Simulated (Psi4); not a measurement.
# HO2 (hydroperoxy): U-r2SCAN/6-31G (sweep point 3)

What is the vertical doublet–quartet gap of HO2 (hydroperoxy) at U-r2SCAN/6-31G (sweep point 3)? 

The calculation is run with Psi4 1.11.

**1. The molecule**

HO2 has 3 atoms, charge 0, and is taken as a doublet. As SMILES, `[O]O`. The coordinates come from a PBE0-D4/def2-TZVP relaxation.

Bond lengths: O1–O2 1.309 Å, O2–H3 0.975 Å. Angles: O1–O2–H3 105.8°.

**2. The energy at U-r2SCAN/6-31G (sweep point 3)**

Contents of input.inp:

```
memory 1600 mb

molecule {
  0 2
  O     -0.67113623     1.78002752    -0.16752422
  O     -0.46211363    -0.67916757    -0.32586437
  H      1.13324986    -1.10085995     0.49338859
  units bohr
  symmetry c1
}

set {
  basis 6-31G
  reference uks
  puream true
  scf_type pk
  dft_radial_points 99
  dft_spherical_points 590
  maxiter 100
}

e, wfn = energy("r2scan", return_wfn=True)
```

The run is started by

```bash
$ psi4 -i input.inp -o input.out -n 1
```

input.out:

```text
[...]
  Running in c1 symmetry.
[...]
  Nuclear repulsion =   32.530556958490422
[...]
  Multiplicity = 2
[...]
  Nalpha       = 9
  Nbeta        = 8
[...]
    Number of basis functions: 20
[...]
   @UKS iter   1:  -150.73021556370628   -2.31194e-01   1.56148e-02 ADIIS/DIIS
[...]
   @UKS iter   9:  -150.77687508639715   -9.37547e-10   2.41335e-07 DIIS
[...]
   @S^2 Observed:                7.526061202E-01
[...]
    Orbital Energies [Eh]
    ---------------------
    Alpha Occupied:
       1A    -19.096052     2A    -19.050896     3A     -1.198610
       4A     -0.842335     5A     -0.533982     6A     -0.462048
       7A     -0.439280     8A     -0.259871     9A     -0.251259
    Alpha Virtual:
      10A      0.029614    11A      0.089139    12A      0.760985
      13A      0.790888    14A      0.828071    15A      0.880624
      16A      0.911286    17A      0.991986    18A      1.019781
      19A      1.219479    20A      1.521835
    Beta Occupied:
[...]
  @UKS Final Energy:  -150.77687508639715
   => Energetics <=
    Nuclear Repulsion Energy =             32.5305569584904219
    One-Electron Energy =                -271.5645216421690975
    Two-Electron Energy =                 105.6421969168731607
    DFT Exchange-Correlation Energy =     -17.3851073195916364
    Empirical Dispersion Energy =           0.0000000000000000
    VV10 Nonlocal Energy =                  0.0000000000000000
    Total Energy =                       -150.7768750863971547
[...]
 Multipole Moments:
 ------------------------------------------------------------------------------------
     Multipole            Electronic (a.u.)      Nuclear  (a.u.)        Total (a.u.)
 ------------------------------------------------------------------------------------
 L = 1.  Multiply by 2.5417464519 to convert [e a0] to [Debye]
 Dipole X            :         -0.0358902            0.8880226            0.8521323
 Dipole Y            :          0.2654169           -0.7976444           -0.5322275
 Dipole Z            :         -0.0000000           -0.0000000           -0.0000000
 Magnitude           :                                                    1.0046868
[...]
```

It took 9.3 s on 1 thread of Intel Xeon at 2.70GHz, shared host; peak memory 0.45 GiB.

**3. The quartet**

Contents of calc.inp:

```
memory 1600 mb

molecule {
  0 4
  O     -0.67113623     1.78002752    -0.16752422
  O     -0.46211363    -0.67916757    -0.32586437
  H      1.13324986    -1.10085995     0.49338859
  units bohr
  symmetry c1
}

set globals {
  basis                6-31G
  reference            uks
  puream               true
  scf_type             pk
  dft_radial_points    99
  dft_spherical_points 590
  maxiter              100
}

result, w = energy('r2scan', return_wfn=True)
print_variables()
```

The run is started by

```bash
$ psi4 -n 1 calc.inp calc.out
```

calc.out:

```text
[...]
  Running in c1 symmetry.
[...]
  Nuclear repulsion =   32.530556958490422
[...]
  Multiplicity = 4
[...]
  Nalpha       = 10
  Nbeta        = 7
[...]
    Number of basis functions: 20
[...]
   @UKS iter   1:  -150.51230240502355   -1.32813e-02   1.62497e-02 DIIS/ADIIS
[...]
   @UKS iter   9:  -150.55725303404708   -2.00808e-08   6.48340e-07 DIIS
[...]
   @S^2 Observed:                3.759888886E+00
[...]
    Orbital Energies [Eh]
    ---------------------
    Alpha Occupied:
       1A    -19.142856     2A    -19.092491     3A     -1.246149
       4A     -0.905612     5A     -0.596063     6A     -0.518955
       7A     -0.510132     8A     -0.379438     9A     -0.315606
      10A     -0.038254
    Alpha Virtual:
      11A      0.024680    12A      0.725987    13A      0.751174
      14A      0.754979    15A      0.790924    16A      0.874666
      17A      0.937971    18A      0.966103    19A      1.160219
      20A      1.489064
[...]
  @UKS Final Energy:  -150.55725303404708
   => Energetics <=
    Nuclear Repulsion Energy =             32.5305569584904219
    One-Electron Energy =                -270.7252145072384906
    Two-Electron Energy =                 105.0136317699102051
    DFT Exchange-Correlation Energy =     -17.3762272552092085
    Empirical Dispersion Energy =           0.0000000000000000
    VV10 Nonlocal Energy =                  0.0000000000000000
    Total Energy =                       -150.5572530340470792
[...]
 Multipole Moments:
 ------------------------------------------------------------------------------------
     Multipole            Electronic (a.u.)      Nuclear  (a.u.)        Total (a.u.)
 ------------------------------------------------------------------------------------
 L = 1.  Multiply by 2.5417464519 to convert [e a0] to [Debye]
 Dipole X            :         -0.7839862            0.8880226            0.1040364
 Dipole Y            :          0.9724151           -0.7976444            0.1747707
 Dipole Z            :         -0.0000000           -0.0000000           -0.0000000
 Magnitude           :                                                    0.2033921
[...]
```

Wall time 9.6 s (1 thread of Intel Xeon at 2.70GHz, shared host); peak memory 0.45 GiB.

**4. Summary of results**

Level: U-r2SCAN/6-31G (sweep point 3).

```
                                        quantity          value
                           doublet: total energy  -150.77688 Eh
                          doublet: dipole moment         2.55 D
     doublet: HOMO energy (highest over α and β)       -6.24 eV
      doublet: LUMO energy (lowest over α and β)       -4.01 eV
                                   doublet: ⟨S²⟩          0.753
                           quartet: total energy  -150.55725 Eh
                          quartet: dipole moment         0.52 D
     quartet: HOMO energy (highest over α and β)       -1.04 eV
                                   quartet: ⟨S²⟩          3.760
vertical energy of the quartet above the doublet       5.976 eV
```

In words: At this shape the quartet lies 5.98 eV (138 kcal/mol) above the doublet.
